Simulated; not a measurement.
Bulk modulus (GPa) of solids drawn from the class of elemental solids other than molecular ones, at two levels: PBEsol (plane waves, PAW), and r²SCAN (PAW).

```
solid                 PBEsol  r²SCAN  shift (%)
--------------------  ------  ------  ---------
fcc Cu                   168     162       -3.6
white tin (β-Sn)        56.2    54.2       -3.6
fcc Rh                   295     282       -4.4
diamond-structure Ge    66.9    70.8       +5.8
hcp Zr                  98.3    95.2       -3.2
fcc Pt                   287     271       -5.6
hcp Re                   391     388       -0.8
bcc Rb                  2.95    2.64      -10.5
fcc Au                   174     154      -11.5
bcc Fe                   224     170        -24
```

The shifts run from -24 % to +5.8 %, with a median of -4.0 %.

Over all 10 rows r²SCAN is the larger in 1.

The program's runs of these crystals have no spin polarisation, but for bcc Fe. Meta-GGA and hybrid levels favour moments, which can bear on fcc Rh, fcc Pt, bcc Fe.

Density-functional runs with spin start from parallel moments for bcc Fe.

Spin–orbit coupling is left out, also for the solids with elements from indium on (white tin (β-Sn), fcc Pt, hcp Re, fcc Au); its size isn't shown.

Each level is taken at its own relaxed cell. Caveats: the gap of the solid is closed in this run (PBEsol: diamond-structure Ge). The program's density-functional and Hartree–Fock values are scalar-relativistic unless marked +SOC, with PAW data made under PBE.
